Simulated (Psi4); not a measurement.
**One shape, several levels: H3S+ (sulfonium)**

Wanted: a comparison of 4 runs (FNO-CCSD(T)/def2-SVP, OMP2.5/aug-pcseg-1, FNO-CCSD/def2-TZVPP) of H3S+ (sulfonium). 

Program for the calculation: Psi4 1.11.

10 further runs of the same task are left out: 2 that didn't finish, 8 set aside as unsound or not needed.

## Step 1: The molecule

H3S+: 4 atoms, total charge +1, spin state singlet. SMILES: `[SH3+]`. The coordinates come from a GFN2-xTB relaxation.

Bond lengths: S1–H2 1.356 Å, S1–H3 1.355 Å, S1–H4 1.355 Å. Angles: H2–S1–H3 93.7°, H2–S1–H4 93.7°, H3–S1–H4 93.7°.

## Step 2: The energy at FNO-CCSD(T)/def2-SVP (Cholesky decomposition, Cholesky for correlation) (run 1)

input.dat

```
memory 1600 MB

molecule m {
  1 1
  S      0.301620    -0.100910    -0.445950
  H      0.848020     0.280920     0.734350
  H     -0.494150    -1.037930     0.125030
  H     -0.655500     0.857920    -0.413440
}

set globals {
  scf_type cd
  freeze_core true
  cc_type cd
}

e, wfn = energy("fno-ccsd(t)/def2-SVP", return_wfn=True)
```

Started as:

```sh
$ psi4 -n 1 input.dat output.dat
```

output.dat:

```text
[...]
  Running in c1 symmetry.
[...]
  Nuclear repulsion =   19.543150805021565
[...]
  Multiplicity = 1
[...]
  Nalpha       = 9
  Nbeta        = 9
[...]
    Number of basis functions: 33
[...]
   @RHF iter   1:  -398.80537508673603    2.74766e-01   6.19747e-03 ADIIS/DIIS
[...]
   @RHF iter   9:  -398.84690893457474   -2.27374e-12   6.44729e-09 DIIS
[...]
    Orbital Energies [Eh]
    ---------------------
    Doubly Occupied:
       1A    -92.298650     2A     -9.330897     3A     -7.017496
       4A     -7.017494     5A     -7.016057     6A     -1.339303
       7A     -0.901076     8A     -0.901036     9A     -0.790629
[...]
  @RHF Final Energy:  -398.84690893457474
   => Energetics <=
    Nuclear Repulsion Energy =             19.5431508050215648
    One-Electron Energy =                -583.5548423259384663
    Two-Electron Energy =                 165.1647825863421701
    Total Energy =                       -398.8469089345746852
[...]
 Multipole Moments:
 ------------------------------------------------------------------------------------
     Multipole            Electronic (a.u.)      Nuclear  (a.u.)        Total (a.u.)
 ------------------------------------------------------------------------------------
 L = 1.  Multiply by 2.5417464519 to convert [e a0] to [Debye]
 Dipole X            :          0.5750212           -1.0324127           -0.4573915
 Dipole Y            :         -0.1923511            0.3454012            0.1530501
 Dipole Z            :         -0.8501501            1.5264175            0.6762674
 Magnitude           :                                                    0.8306437
[...]
      * MP2 total energy:                  -398.993722539802
[...]
      * CCSD total energy:                 -399.019944789326
[...]
      * CCSD(T) total energy                -399.023737003322
[...]
```

Wall time 5.7 s (1 thread of AMD EPYC 7B13 (Zen 3), shared host); peak memory 0.19 GiB.

## Step 3: A single-point energy at FNO-CCSD(T)/def2-SVP (DKH3, Cholesky decomposition, Cholesky for correlation) (run 2)

h3s.json

```json
{
  "schema_name": "qcschema_input",
  "schema_version": 1,
  "molecule": {
    "schema_name": "qcschema_molecule",
    "schema_version": 2,
    "symbols": ["S", "H", "H", "H"],
    "geometry": [0.56997919, -0.19069226, -0.84272337, 1.60252555, 0.53086186, 1.38772038, -0.93380816, -1.96140344, 0.23627246, -1.23871547, 1.62123384, -0.78128837],
    "molecular_charge": 1,
    "molecular_multiplicity": 1
  },
  "driver": "energy",
  "model": {
    "method": "fno-ccsd(t)",
    "basis": "def2-SVP"
  },
  "keywords": {
    "scf_type": "cd",
    "freeze_core": true,
    "cc_type": "cd",
    "relativistic": "dkh",
    "dkh_order": 3
  }
}
```

Started as:

```sh
$ psi4 --qcschema h3s.json -n 1 --memory 1600MB
```

stdout:

```text
[...]
  Running in c1 symmetry.
[...]
  Nuclear repulsion =   19.543150808473719
[...]
  Multiplicity = 1
[...]
  Nalpha       = 9
  Nbeta        = 9
[...]
    Number of basis functions: 33
[...]
   @RHF iter   1:  -399.75371168947152    2.69337e-01   6.18637e-03 ADIIS/DIIS
[...]
   @RHF iter   9:  -399.79517560450131   -1.30740e-12   6.51601e-09 DIIS
[...]
    Orbital Energies [Eh]
    ---------------------
    Doubly Occupied:
       1A    -92.606655     2A     -9.390216     3A     -7.030817
       4A     -7.030815     5A     -7.029344     6A     -1.342167
       7A     -0.900666     8A     -0.900626     9A     -0.790901
[...]
  @RHF Final Energy:  -399.79517560450131
   => Energetics <=
    Nuclear Repulsion Energy =             19.5431508084737189
    One-Electron Energy =                -584.6322360675916343
    Two-Electron Energy =                 165.2939096546166411
    Total Energy =                       -399.7951756045013099
[...]
 Multipole Moments:
 ------------------------------------------------------------------------------------
     Multipole            Electronic (a.u.)      Nuclear  (a.u.)        Total (a.u.)
 ------------------------------------------------------------------------------------
 L = 1.  Multiply by 2.5417464519 to convert [e a0] to [Debye]
 Dipole X            :          0.5765421           -1.0324127           -0.4558706
 Dipole Y            :         -0.1928605            0.3454012            0.1525407
 Dipole Z            :         -0.8524028            1.5264175            0.6740147
 Magnitude           :                                                    0.8278783
[...]
      * MP2 total energy:                  -399.942135843897
[...]
      * CCSD total energy:                 -399.968350841531
[...]
      * CCSD(T) total energy                -399.972149900308
[...]
```

The result, in JSON:

```text
{
 "driver": "energy",
 "model": {
  "method": "fno-ccsd(t)",
  "basis": "def2-SVP"
 },
 "success": true,
 "return_result": -399.972149900308,
 "properties": {
  "calcinfo_nbasis": 33,
  "calcinfo_nmo": 33,
  "calcinfo_nalpha": 9,
  "calcinfo_nbeta": 9,
  "calcinfo_natom": 4,
  "nuclear_repulsion_energy": 19.54315080847372,
  "return_energy": -399.972149900308,
  "scf_one_electron_energy": -584.6322360675916,
  "scf_two_electron_energy": 165.29390965461664,
  "scf_dipole_moment": [-0.45587061800595075, 0.15254067617586833, 0.6740146842401312],
  "scf_total_energy": -399.7951756045013,
  "scf_iterations": 9,
  "mp2_same_spin_correlation_energy": -0.0276687925957506,
  "mp2_opposite_spin_correlation_energy": -0.11929144680008964,
  "mp2_singles_energy": 0.0,
  "mp2_doubles_energy": -0.14696023939584024,
  "mp2_correlation_energy": -0.14696023939584024,
  "mp2_total_energy": -399.9421358438972,
  "ccsd_same_spin_correlation_energy": -0.027843371119737403,
  "ccsd_opposite_spin_correlation_energy": -0.1453318659097978,
  "ccsd_singles_energy": 0.0,
  "ccsd_doubles_energy": -0.1731752370295352,
  "ccsd_correlation_energy": -0.1731752370295352,
  "ccsd_total_energy": -399.9683508415308,
  "ccsd_iterations": 12,
  "ccsd_prt_pr_correlation_energy": -0.1769742958067216,
  "ccsd_prt_pr_total_energy": -399.972149900308
 }
}
```

Wall time 3.3 s (1 thread of AMD EPYC 7B13 (Zen 3), shared host); peak memory 0.19 GiB.

Run 3 isn't shown in full; the table further down has it.

## Step 4: A single-point energy at FNO-CCSD/def2-TZVPP (ZORA, density fitting, density fitting for correlation) (run 4)

input.inp

```
memory 1600 MB

molecule {
  1 1
  S      0.56997919    -0.19069226    -0.84272337
  H      1.60252555     0.53086186     1.38772038
  H     -0.93380816    -1.96140344     0.23627246
  H     -1.23871547     1.62123384    -0.78128837
  units bohr
  symmetry c1
}

set globals {
  basis def2-TZVPP
  scf_type df
  freeze_core true
  cc_type df
  relativistic zora
}

energy('fno-ccsd')
```

Started as:

```sh
$ psi4 input.inp input.out -n 1
```

input.out:

```text
[...]
  Running in c1 symmetry.
[...]
  Nuclear repulsion =   19.543150808473719
[...]
  Multiplicity = 1
[...]
  Nalpha       = 9
  Nbeta        = 9
[...]
    Number of basis functions: 84
[...]
   @DF-RHF iter   1:  -400.57680436491489    2.49768e-01   2.96974e-03 DIIS/ADIIS
[...]
   @DF-RHF iter  10:  -400.62401822470457   -2.27374e-12   1.44730e-09 DIIS
[...]
    Orbital Energies [Eh]
    ---------------------
    Doubly Occupied:
       1A    -92.943585     2A     -9.379776     3A     -7.015841
       4A     -7.015840     5A     -7.015108     6A     -1.338657
       7A     -0.898278     8A     -0.898234     9A     -0.789788
[...]
  @DF-RHF Final Energy:  -400.62401822470457
   => Energetics <=
    Nuclear Repulsion Energy =             19.5431508084737189
    One-Electron Energy =                -585.7441242136416122
    Two-Electron Energy =                 165.5769551804633579
    Total Energy =                       -400.6240182247045709
[...]
 Multipole Moments:
 ------------------------------------------------------------------------------------
     Multipole            Electronic (a.u.)      Nuclear  (a.u.)        Total (a.u.)
 ------------------------------------------------------------------------------------
 L = 1.  Multiply by 2.5417464519 to convert [e a0] to [Debye]
 Dipole X            :          0.6393603           -1.0324127           -0.3930524
 Dipole Y            :         -0.2139199            0.3454012            0.1314813
 Dipole Z            :         -0.9451498            1.5264175            0.5812677
 Magnitude           :                                                    0.7138975
[...]
      * MP2 total energy:                  -400.811899730768
[...]
      * CCSD total energy:                 -400.839505851273
[...]
```

Wall time 23 s (1 thread of AMD EPYC 7B13 (Zen 3), shared host); peak memory 0.31 GiB.

## Step 5: Overview of the runs

| run | level | integrals | fitting correlation | energy (Eh) | HOMO energy (eV) | LUMO energy (eV) | HOMO–LUMO gap (eV) | wall time |
| --- | --- | --- | --- | --- | --- | --- | --- | --- |
| 1 | FNO-CCSD(T)/def2-SVP (Cholesky decomposition, Cholesky for correlation) | cd | Cholesky | -399.023737 | -21.51 | -2.65 | 18.86 | 5.7 s |
| 2 | FNO-CCSD(T)/def2-SVP (DKH3, Cholesky decomposition, Cholesky for correlation) | cd | Cholesky | -399.972150 | -21.52 | -2.64 | 18.88 | 3.3 s |
| 3 | OMP2.5/aug-pcseg-1 | direct | none | -399.111451 | -21.47 | -3.80 | 17.67 | 15 s |
| 4 | FNO-CCSD/def2-TZVPP (ZORA, density fitting, density fitting for correlation) | df | density fitting | -400.839506 | -21.49 | -3.15 | 18.34 | 23 s |

## Step 6: Summary of results

```
                                          quantity          value
                               run 4: total energy  -400.83951 Eh
        run 4: HOMO energy (Hartree–Fock orbitals)      -21.49 eV
        run 4: LUMO energy (Hartree–Fock orbitals)       -3.15 eV
      run 4: HOMO–LUMO gap (Hartree–Fock orbitals)       18.34 eV
run 4: correlation energy (5 core orbitals frozen)     -215.5 mEh
                              run 4: T1 diagnostic          0.011
```

Some runs of one species differ in core potentials or relativity; totals across that change don't compare. All runs together took 46 s, the longest 23 s.
